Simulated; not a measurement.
The input, for the program:

```yaml
crystal:
  periodic: [false, false, false]
  atoms:
    - {symbol: B, position_ang: [0.000000, 0.000000, 0.959973]}
    - {symbol: Be, position_ang: [0.000000, 0.000000, -0.913188]}
    - {symbol: H, position_ang: [0.000000, 1.003181, 1.621829]}
    - {symbol: H, position_ang: [0.000000, -1.003180, 1.621829]}
    - {symbol: H, position_ang: [0.000000, 0.000000, -5.375188]}
basis:
  gaussian: {orbitals: def2-mTZVP}
correlation: {active_space: {window: {electrons: 2, orbitals: 2}, states: [{multiplicity: 1, weights: [0]}]}}
scf: {omitted_lower_state_checks: [cluster_reference]}
```

```sh
$ dft run in.yaml --threads 1 --pin off --events-out ev --progress --plain --max-ram 2393MiB
```

**Question.** What does the program do with this input?

**Answer.** Refused. The input was made wrong on purpose (impossible set of states or weights), so the run isn't a sound calculation of what was asked.
```
Error: set 0 asks for 1 states and needs as many positive weights; it has [0.0]
```

Run time: the run behind this (5 atoms in its input) lasted 0.03 s of wall time on one thread of AMD EPYC 9B14. The host was shared, and the program was a development build.
